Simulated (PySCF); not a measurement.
**Telling isomers of C₃H₇F apart by NMR**

Computed data (PySCF 2.14): NMR shieldings at PBE0/pcSseg-1/GIAO, B3LYP/pcJ-1 coupling constants (spin–dipole term left out of most H,H and C,H couplings), PBE0-D3(BJ)/def2-SVP geometry. Relativity neglected, fast rotation and ring inversion assumed for equivalent nuclei, isolated molecule, one computed conformer.

Scale: 1H, 13C vs TMS (reference shieldings calculated alike). Multiplet labels drop J under 1 Hz and among equivalent protons, and merge close values. Unscaled 3J(H,H) run several per cent high. Vicinal couplings that depend on rotamer populations or ring flexing (ring, CH–CH, X–H and H–F types) are those of the one conformer. One-bond C–F couplings are unscaled and too large by tens of Hz. Shifts are as computed. Against solution values, carbons near 30 ppm lie about +2 ppm off and those near 130 ppm about +5 ppm. Of 1309 compounds with measured shifts, 239 miss one by over three times the rms of a fit or turn the order of signals round; such compounds aren't used in these exercises. Across acyclic CH2–CH2 and CH–CH2 bonds, 3J(H,H) assumes equally populated rotamers.

(1) Tabulate the signals of `CC(C)F`, `CCCF` and their relative energies.

(2) What is the quickest way to tell CC(C)F from CCCF?

Results:

(1) 
```json
{"SMILES": "CC(C)F", "carbon types": "1×CH 2×CH3", "δC": "86.2, 24.3", "δH": "4.58 (d of sept, 1H), 1.24 (dd, 6H)", "E rel. (kcal/mol)": "0.0"}
{"SMILES": "CCCF", "carbon types": "2×CH2 1×CH3", "δC": "84.9, 27.2, 11.9", "δH": "4.38 (dt, 2H), 1.44 (dqt, 2H), 1.09 (t, 3H)", "E rel. (kcal/mol)": "4.2"}
```

Energies are electronic energies at PBE0/pcSseg-1 on these geometries, without zero-point or thermal terms, each for the one conformer computed, which needn't be the lowest.

(2) Count the carbon signals: 2 against 3. The first has an sp3 CH bonded to F at 86.2 ppm, the second an sp3 CH2 bonded to F at 84.9 ppm.

Wall-clock times with 11 atoms in the input: PBE0/pcSseg-1 NMR shielding (2 runs), 7.2 to 8.2 s each; B3LYP/pcJ-1 indirect spin-spin coupling (2 runs), 14 to 16 s each. They ran on one thread (processor not recorded). Each time covers all that its run computed.
